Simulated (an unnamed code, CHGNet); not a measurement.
How the volume per atom of tetradymite Bi₂Te₃ moves with the method

The table holds no measured value.

```
level (code)      value (Å³/atom)
----------------  ---------------
CHGNet 0.3.0                42.58
LDA (unnamed code)                32.68
PBE (unnamed code)                36.66
PBE0-D4 (unnamed code)            33.22
```

Density-functional levels without +SOC have no spin–orbit coupling. CHGNet 0.3.0: the layers have moved apart, with a hexagonal c axis of 37.6 Å against 32.1 Å in PBE, while the in-plane axis is nearly the same. CHGNet 0.3.0: the cell moved over 20 % in volume from its start. LDA: LDA has no dispersion term either, though it tends to give short spacings of layers, chains or molecules. PBE: for a layered or molecular solid the relaxed cell lies over 5 % above the published volume, where the minimum can be shallow. PBE: the cell comes from a level without a dispersion term, which matters for the spacing of layers, chains or molecules. Cutoffs and k meshes differ between the levels. The unnamed code's density-functional and Hartree–Fock values are scalar-relativistic unless marked +SOC, with PAW data made under PBE.

Machine-learned potentials (CHGNet 0.3.0) are trained on DFT data: a solid inside that data is no test of them.

The unnamed code is a first-principles code.
